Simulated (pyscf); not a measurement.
This saddle point was located with ωB97X-D3(BJ)/def2-SVP in PySCF.

```xyz
8

C      0.3649    -0.4438    -0.0693
N     -0.4861     0.4999    -0.4278
C     -0.6298     1.6966    -0.2063
H      1.0967    -0.7770    -0.8145
H      0.0254    -1.1794     0.6692
H      1.2005     0.8455     0.8846
H      0.7976     1.6376     0.8088
H     -1.4283     2.3337    -0.6095
```

Surface: singlet, charge 0. Lowest wavenumbers (cm⁻¹): 872i, 289, 621, 630, 778.

Problem. What reaction is this the transition state of?

Solution. `[CH2]=[N][CH3]` ⇌ `[CH][N]=[CH2]` [singlet] + `[H][H]`, an elimination read from left to right: C–H, C–H broken and H–H formed. At ωB97M-D3(BJ)/def2-TZVP it lies +79.3 kcal/mol from the left side and +15.7 kcal/mol from the right (each side as separated species at their lowest minima found). H₂C=N–CH₃ lies 9.1 kcal/mol over its isomer H₃C–CH=NH (electronic energy, ωB97M-D3(BJ)/def2-TZVP). The singlet written [HC–N=CH₂] is really the nitrile ylide HC≡N⁺–CH₂⁻, not a carbene with a C–N single bond. It lies 57.8 kcal/mol over its isomer H₃C–C≡N (electronic energy, ωB97M-D3(BJ)/def2-TZVP). Another saddle for this reaction, where both hydrogens leave the methyl carbon, lies higher (electronic energy, ωB97X-D3(BJ)/def2-SVP). A still lower one between these sides isn't ruled out.
